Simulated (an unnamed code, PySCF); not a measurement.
Dimer: HCl (SMILES Cl) (first 2 atoms) with HCl (SMILES Cl); geometry from B3LYP-D3(BJ)/def2-TZVP, rigid monomers moved along the line of their centres of mass till Cl1···H4 is 2.24 Å.
(charge 0, multiplicity 1):
```xyz
4

Cl    -0.16304     0.37939    -0.10163
H      0.96354    -0.22873    -0.19615
Cl     0.34507     0.15186     3.35370
H     -0.02798     0.33719     2.13484
```

Monomers are frozen at their geometry in the pair; levels with a basis set take the counterpoise correction.

Rows in 6-31G* carry no dispersion term and start afresh at each structure (6-31G* with six Cartesian d functions). MP2/6-31G* freezes PySCF's default core.

Codes used: unnamed code; PySCF for 6-31G* rows, the dispersion terms.

### Question
One of these levels gives -1.52 kcal/mol for the interaction energy. Which?
A) PBE-D3(BJ)/def2-TZVPPD
B) B3LYP/6-31G*
C) MP2/6-31G*
D) B3LYP-D4/def2-TZVPPD

### Answer
D, B3LYP-D4/def2-TZVPPD. The others give -2.30 (PBE-D3(BJ)/def2-TZVPPD), -0.37 (B3LYP/6-31G*), 0.86 (MP2/6-31G*)
